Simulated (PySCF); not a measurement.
Species: C4H11P.
SMILES: `CCPCC`

Torsions of this conformer, `[CH3:1][CH2:2][PH:3][CH2:4][CH3:5]`: C1–C2–P3–C4 168°, C2–P3–C4–C5 -169°.

The closed-shell ground state was solved at several levels (PySCF, density fitting, gas phase, non-relativistic). Geometry: PBE0-D3(BJ)/def2-SVP, one conformer, isolated molecule.

```json
{"level": "PBE0/cc-pVTZ", "basis functions": "308", "total energy (Eh)": "-500.1380", "HOMO (eV)": "-6.61", "LUMO (eV)": "0.79", "gap (eV)": "7.40", "dipole (D)": "1.37"}
{"level": "PBE0/cc-pVDZ", "basis functions": "129", "total energy (Eh)": "-500.0727", "HOMO (eV)": "-6.52", "LUMO (eV)": "1.26", "gap (eV)": "7.78", "dipole (D)": "1.32"}
{"level": "PBE0/aug-cc-pVDZ", "basis functions": "218", "total energy (Eh)": "-500.0839", "HOMO (eV)": "-6.62", "LUMO (eV)": "-0.12", "gap (eV)": "6.50", "dipole (D)": "1.43"}
{"level": "PBE0/pcSseg-0", "basis functions": "71", "total energy (Eh)": "-499.3057", "HOMO (eV)": "-6.58", "LUMO (eV)": "1.46", "gap (eV)": "8.04", "dipole (D)": "1.55"}
```

Question: What might PBE0/IGLO-III (294 basis functions) give for the same quantities?

Answer: Total energy -500.1426 Eh, HOMO -6.60 eV, LUMO 0.55 eV, gap 7.15 eV, dipole 1.26 D.

Question: Over all these levels, which gives the widest orbital gap and which the narrowest?

Answer: PBE0/pcSseg-0 has the widest, 8.04 eV, and PBE0/aug-cc-pVDZ the narrowest, 6.50 eV. From the narrowest to the widest the HOMO moves by +0.04 eV and the LUMO by +1.58 eV.

Question: How much does the basis alone move the frontier levels among the 5 PBE0 rows (the withheld one included)?

Answer: The HOMO by 0.10 eV and the LUMO by 1.58 eV. By rising basis size (HOMO, LUMO in eV): pcSseg-0 -6.58, 1.46; cc-pVDZ -6.52, 1.26; aug-cc-pVDZ -6.62, -0.12; IGLO-III -6.60, 0.55; cc-pVTZ -6.61, 0.79.

Question: How far do the dipole and the HOMO energy spread over the levels?

Answer: The dipole runs from 1.26 to 1.55 D (mean 1.39 D) and the HOMO from -6.62 to -6.52 eV.

Wall time of the runs with 16 atoms in the input: PBE0/pcSseg-0 NMR shielding, 5.7 s; PBE0/cc-pVDZ NMR shielding, 12 s; PBE0/aug-cc-pVDZ NMR shielding, 26 s; PBE0/IGLO-III NMR shielding, 39 s; PBE0/cc-pVTZ NMR shielding, 43 s. They ran on one thread of Arm Neoverse V1. The times give a sense of scale, and aren't a controlled comparison. The hosts were shared with other jobs.
